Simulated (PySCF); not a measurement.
# TDDFT excited states: C4H7NO

Compound: C₄H₇NO.
Geometry (GFN2-xTB, Å), atoms numbered from 1 in this order:
```
atom  x, y, z in Å
C1    -0.935    1.364    0.836
C2    -0.363    0.345    0.203
C3    -1.127   -0.709   -0.526
N4     1.036    0.236    0.210
C5     1.820   -0.710   -0.362
O6     1.473   -1.663   -1.007
H7    -0.361    2.112    1.356
H8    -2.002    1.481    0.853
H9    -0.911   -1.690   -0.109
H10   -0.832   -0.732   -1.573
H11   -2.193   -0.513   -0.455
H12    1.503    0.975    0.718
H13    2.889   -0.495   -0.159
```

Method: PySCF, TDDFT PBE0/def2-SVPD, vertical, gas phase, core orbitals frozen in the response.

Problem. Predict the UV-vis stick spectrum at this level.

Solution. 

```csv
state,E (eV),E (kJ/mol),λ (nm),f,|μ| (D),"main configurations (H = HOMO, L = LUMO)"
S1,5.35,516,231.9,0.0014,0.26,"H-1→L (91%), H-1→L+3 (8%)"
S2,5.87,566,211.3,0.435,4.42,H→L (94%)
S3,5.90,569,210.1,0.0022,0.31,H→L+1 (98%)
S4,6.85,661,181.0,0.015,0.76,H→L+2 (97%)
S5,7.02,678,176.5,0.096,1.90,"H→L+3 (58%), H-1→L+1 (34%)"
S6,7.09,684,175.0,0.0093,0.59,"H-1→L+1 (58%), H→L+3 (33%)"
```

Triplets (Tamm–Dancoff): T1 3.84 eV, H→L (90%); T2 4.85 eV, H-1→L (86%), H-1→L+3 (12%).

The lowest singlet lies at 5.35 eV (232 nm, ultraviolet) and is very weak; its leading configuration is HOMO-1→LUMO (91%). The most intense listed level is S2 at 5.87 eV (211 nm, f = 0.435), 0.52 eV above S1. Löwdin shares by element: HOMO carbon 54% or more, nitrogen 19%, oxygen 11% (atoms not listed hold the other 16%); LUMO carbon 57% or more, oxygen 18% (atoms not listed hold the other 25%). Orbital energies (eV): HOMO-3 -10.59, HOMO-2 -9.53, HOMO-1 -7.73, HOMO -6.76, LUMO -0.40, LUMO+1 0.39, LUMO+2 1.23. Of the 6 states listed, 3 reach f = 0.01 and none stays under 0.0005. Weighted by f, the mean energy of these states is 6.11 eV. Singlets were solved by full linear response, triplets in the Tamm–Dancoff approximation.

One conformer stands for the species.

The TDDFT PBE0/def2-SVPD run behind this (13 atoms in its input) needed 16 s of wall time on one thread of Intel Xeon 6975P-C, with a peak memory of 0.74 GiB. The host was shared with other jobs, which can slow a run.
